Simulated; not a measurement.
Surface energy of the (100) face (lowest termination tried) of rock-salt HfC at several levels of theory

No measured value is used here.

Problem. Put these levels in order of the surface energy of the (100) face (lowest termination tried) that they give for rock-salt HfC, smallest first: PBE, PBEsol, r²SCAN.

Solution. PBE (1.72 J/m²), r²SCAN (1.87 J/m²), PBEsol (1.96 J/m²)

Density-functional levels without +SOC have no spin–orbit coupling. Computed faces are unreconstructed. Each level is taken at its own relaxed cell. The program's density-functional and Hartree–Fock values are scalar-relativistic unless marked +SOC, with PAW data made under PBE.
